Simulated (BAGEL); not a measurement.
**CCl2F (dichlorofluoromethyl radical): ROHF/def2-SVPD (density fitting with qzvpp-jkfit)**

What is the vertical doublet–quartet gap of CCl2F (dichlorofluoromethyl radical) at ROHF/def2-SVPD (density fitting with qzvpp-jkfit)? 

The calculation is run with BAGEL 1.2.2.

13 further runs of the same task are left out: 13 set aside as unsound or not needed.

### Step 1. The system as given

CCl2F: 4 atoms, total charge 0, spin state doublet. As SMILES, `F[C](Cl)Cl`. Geometry: relaxed at PBE0-D4/def2-TZVP.

Bond lengths: F1–C2 1.320 Å, C2–Cl3 1.708 Å, C2–Cl4 1.708 Å. Angles: F1–C2–Cl3 113.5°, F1–C2–Cl4 113.5°, Cl3–C2–Cl4 117.7°.

### Step 2. The energy at ROHF/def2-SVPD (density fitting with qzvpp-jkfit)

hf.json reads:

```json
{ "bagel" : [

{
  "title" : "molecule",
  "basis" : "def2-svpd.json",
  "df_basis" : "qzvpp-jkfit",
  "angstrom" : "true",
  "geometry" : [
    { "atom" : "F", "xyz" : [       1.205900,      -0.078500,       0.647400 ] },
    { "atom" : "C", "xyz" : [      -0.037200,       0.107600,       0.242900 ] },
    { "atom" : "Cl", "xyz" : [      -0.933800,      -1.339900,       0.108000 ] },
    { "atom" : "Cl", "xyz" : [      -0.179400,       1.250500,      -1.018500 ] }
  ]
},

{
  "title" : "rohf",
  "nopen" : 1
},

{
  "title" : "print",
  "file" : "orbitals.molden",
  "orbitals" : "true"
}

]}
```

The basis set def2-SVPD is read from a file made from the Basis Set Exchange's data (not shown).

On the command line:

```bash
$ BAGEL_NUM_THREADS=1 BAGEL hf.json > hf.out
```

Log:

```text
* using 1 threads per process

  ===============================================================
  ===============================================================

  *** Geometry ***

  { "atom" : "F", "xyz" : [      2.278821,     -0.148344,      1.223409 ] },
  { "atom" : "C", "xyz" : [     -0.070298,      0.203335,      0.459014 ] },
  { "atom" : "Cl", "xyz" : [     -1.764626,     -2.532044,      0.204090 ] },
  { "atom" : "Cl", "xyz" : [     -0.339017,      2.363103,     -1.924686 ] },

  Number of auxiliary basis functions:      408

  Since a DF basis is specified, we compute 2- and 3-index integrals:
    o Being stored without compression. Storage requirement is 0.031 GB

  Number of basis functions:       97
  Number of electrons      :       49

    * METHOD: MOLECULE                             0.20

  *** Open-shell HF ***

  === Nuclear Repulsion ===
   200.8572175842

      * DIIS with orbital gradients will be used.

  === ROHF iteration (def2-svpd.json) ===
      0      -1055.65311980          0.03338944           0.17
      1      -1055.76424700          0.02637032           0.19
      2      -1055.81316379          0.01707066           0.21
      3      -1055.85082351          0.00161961           0.20
      4      -1055.85247417          0.00060778           0.18
      5      -1055.85294138          0.00027497           0.19
      6      -1055.85304643          0.00007180           0.17
      7      -1055.85308416          0.00002976           0.22
      8      -1055.85308855          0.00001213           0.14
      9      -1055.85309096          0.00000512           0.14
     10      -1055.85309034          0.00000216           0.17
     11      -1055.85309033          0.00000089           0.14
     12      -1055.85309019          0.00000031           0.15
     13      -1055.85309016          0.00000015           0.16
     14      -1055.85309015          0.00000005           0.15
     15      -1055.85309015          0.00000002           0.15
     16      -1055.85309015          0.00000001           0.14
    * SCF iteration converged.

    * S^2 (ROHF) is 0.7500

    * Permanent dipole moment:
           (    0.204166,    -0.038307,     0.048355) a.u.

    * METHOD: ROHF                                 3.02

    * METHOD: PRINT                                0.03

  ===============================================================
```

Wall time 5.1 s (1 thread of AMD EPYC 7R13 (Zen 3), shared host); peak memory 0.11 GiB.

### Step 3. The quartet, same level

input.json reads:

```json
{ "bagel" : [

{
  "title" : "molecule",
  "basis" : "def2-svpd.json",
  "df_basis" : "qzvpp-jkfit",
  "angstrom" : true,
  "geometry" : [
    { "atom" : "F", "xyz" : [       1.205900,      -0.078500,       0.647400 ] },
    { "atom" : "C", "xyz" : [      -0.037200,       0.107600,       0.242900 ] },
    { "atom" : "Cl", "xyz" : [      -0.933800,      -1.339900,       0.108000 ] },
    { "atom" : "Cl", "xyz" : [      -0.179400,       1.250500,      -1.018500 ] }
  ]
},

{
  "title" : "rohf",
  "nopen" : 3
},

{
  "title" : "print",
  "file" : "orbitals.molden",
  "orbitals" : true
}

]}
```

The basis set def2-SVPD is read from a file made from the Basis Set Exchange's data (not shown).

On the command line:

```bash
$ BAGEL_NUM_THREADS=1 BAGEL input.json > input.out
```

Log:

```text
* using 1 threads per process

  ===============================================================
  ===============================================================

  *** Geometry ***

  { "atom" : "F", "xyz" : [      2.278821,     -0.148344,      1.223409 ] },
  { "atom" : "C", "xyz" : [     -0.070298,      0.203335,      0.459014 ] },
  { "atom" : "Cl", "xyz" : [     -1.764626,     -2.532044,      0.204090 ] },
  { "atom" : "Cl", "xyz" : [     -0.339017,      2.363103,     -1.924686 ] },

  Number of auxiliary basis functions:      408

  Since a DF basis is specified, we compute 2- and 3-index integrals:
    o Being stored without compression. Storage requirement is 0.031 GB

  Number of basis functions:       97
  Number of electrons      :       49

    * METHOD: MOLECULE                             0.22

  *** Open-shell HF ***

  === Nuclear Repulsion ===
   200.8572175842

      * DIIS with orbital gradients will be used.

  === ROHF iteration (def2-svpd.json) ===
      0      -1055.36195707          0.03150914           0.18
      1      -1055.46485620          0.02697502           0.18
      2      -1055.51624912          0.01654739           0.20
      3      -1055.55485466          0.00171249           0.20
      4      -1055.55700341          0.00084439           0.18
      5      -1055.55782698          0.00047071           0.17
      6      -1055.55826530          0.00021132           0.20
      7      -1055.55843420          0.00011544           0.21
      8      -1055.55847785          0.00007674           0.19
      9      -1055.55849235          0.00006227           0.22
     10      -1055.55850401          0.00005627           0.19
     11      -1055.55851210          0.00005555           0.15
     12      -1055.55851513          0.00005735           0.14
     13      -1055.55851076          0.00005255           0.15
     14      -1055.55851611          0.00004639           0.15
     15      -1055.55852773          0.00003793           0.16
[... 28 lines of this table left out ...]
     44      -1055.55854316          0.00000019           0.19
     45      -1055.55854315          0.00000018           0.15
     46      -1055.55854315          0.00000014           0.15
     47      -1055.55854316          0.00000007           0.14
     48      -1055.55854315          0.00000004           0.14
     49      -1055.55854315          0.00000002           0.14
     50      -1055.55854315          0.00000001           0.14
     51      -1055.55854315          0.00000001           0.14
    * SCF iteration converged.

    * S^2 (ROHF) is 3.7500

    * Permanent dipole moment:
           (    0.167039,    -0.070415,    -0.051464) a.u.

    * METHOD: ROHF                                 8.80

    * METHOD: PRINT                                0.03

  ===============================================================
```

Run time: 11 s. Hardware: 1 thread of AMD EPYC 7R13 (Zen 3), shared host; peak memory 0.11 GiB.

### Step 4. What came out

Level: ROHF/def2-SVPD (density fitting with qzvpp-jkfit).

| quantity | value |
| --- | --- |
| doublet: total energy | -1055.85309 Eh |
| doublet: dipole moment | 0.54 D |
| doublet: ⟨S²⟩ | 0.750 |
| quartet: total energy | -1055.55854 Eh |
| quartet: dipole moment | 0.48 D |
| quartet: ⟨S²⟩ | 3.750 |
| vertical energy of the quartet above the doublet | 8.015 eV |

**Reading.** At this shape the quartet lies 8.02 eV (773 kJ/mol) above the doublet.
